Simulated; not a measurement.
Harmonic frequencies (cm⁻¹) at PBE0-D4/def2-TZVP from the program: 131, 181, 257, 437, 598, 612, 732, 987, 1042, 1208, 1386, 1448, 1454, 1828, 2359, 3056, 3124, 3181.

Question: Which molecule is it?
A. `C#COC=N`
B. `c1cocn1`
C. `CC(=O)C#N`
D. `CN=C=C=O`

Answer: C.

Wall-clock times of runs on species here: PBE0-D4/def2-TZVP vibrational analysis (4 runs), 73 s to 1.9 min each. They ran on 2 threads of AMD EPYC 7R13 or Arm Neoverse V1 (where recorded), plus one NVIDIA H100 GPU for one of the runs. Some shared hosts and GPUs; development build.
